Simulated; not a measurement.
Isolated molecules relaxed with PBE0-D4/def2-TZVP; ΔE leaves out vibrations. CCSD(T)/CBS adds triple-zeta CCSD(T) − MP2 to the extrapolated MP2 energy (def2 sets, frozen cores). This one scheme is used for every species. Double bonds are as drawn, so ΔE can hold a change between cis and trans. Each species was taken in one conformer, which may not be the lowest.

`C/C(S)=C/N` + H–F → `N/C=C(/F)S` + CH₄  (substitution at a C–C bond)

`C/C(S)=C/N`:

```xyz
12

C     0.059    1.505    0.864
C     0.019    0.355   -0.086
S    -0.287    0.698   -1.795
C     0.247   -0.912    0.292
N     0.127   -2.036   -0.482
H     0.342    1.170    1.866
H     0.775    2.266    0.541
H    -0.916    1.999    0.940
H    -1.633    0.738   -1.763
H     0.503   -1.105    1.331
H     0.706   -2.819   -0.234
H     0.058   -1.859   -1.475
```

H–F:

Cartesian coordinates in Å:
```
F -0.200 0.414 0.008
H 0.200 -0.414 -0.008
```

`N/C=C(/F)S`:

Z-matrix (Å, degrees):
```
N
C 1 1.375
H 1 1.007 2 115.4
H 1 1.010 2 114.5 3 134.3
C 2 1.335 1 126.0 3 -148.9
H 2 1.085 1 116.0 3 35.4
S 5 1.737 2 124.8 1 9.3
F 5 1.353 2 118.7 1 -173.6
H 7 1.349 5 98.7 2 -99.9
```

CH₄:

Z-matrix (Å, degrees):
```
C
H 1 1.090
H 1 1.090 2 109.5
H 1 1.090 2 109.5 3 -120.0
H 1 1.090 2 109.5 3 120.0
```

```csv
species,SCS-MP2/def2-TZVPP energy (Eh)
`C/C(S)=C/N`,-570.60697
H–F,-100.33020
`N/C=C(/F)S`,-630.49501
CH₄,-40.42031
```

(1) Work out ΔE.

Largest T1 diagnostic among the species: 0.013.

Results:

(1) ΔE = (-630.49501) + (-40.42031) − (-570.60697) − (-100.33020) = 0.02185 Eh = +57.4 kJ/mol. CCSD(T)/CBS gives +57.9 kJ/mol.

From PBE to PBE0 (25 % exact exchange), in def2-TZVPP and without D4, ΔE moves by +8.5 kJ/mol. The D4 term adds +8.3 kJ/mol with B3LYP and +4.6 kJ/mol with PBE0; it sums over pairs of atoms, weighted by their polarisabilities, and B3LYP, whose exchange is more repulsive, gets the larger term. In def2-TZVPP, CCSD(T) changes the Hartree–Fock value by +16.6 kJ/mol (the triples alone add +1.0 kJ/mol) and MP2 changes it by +29.6 kJ/mol.

B3LYP here is the variant with VWN-RPA as its local correlation; programs differ in this.

Wall-clock times of runs on species here (2 to 12 atoms): PBE0-D4/def2-TZVPP single point (4 runs), 0.15 to 4.4 s each on 2 to 4 threads; PBE0-D4/def2-TZVP vibrational analysis (3 runs), 1.2 s to 3.3 min each on 2 threads; PBE0-D4/def2-TZVP relaxation (4 runs), 0.76 to 49 s each on 2 to 4 threads; CCSD(T)/def2-TZVPP single point (4 runs), 0.25 s to 3.5 min each on 2 to 4 threads. The processor was Arm Neoverse V1 (where recorded). Some hosts were shared with other jobs. The program was a development build.
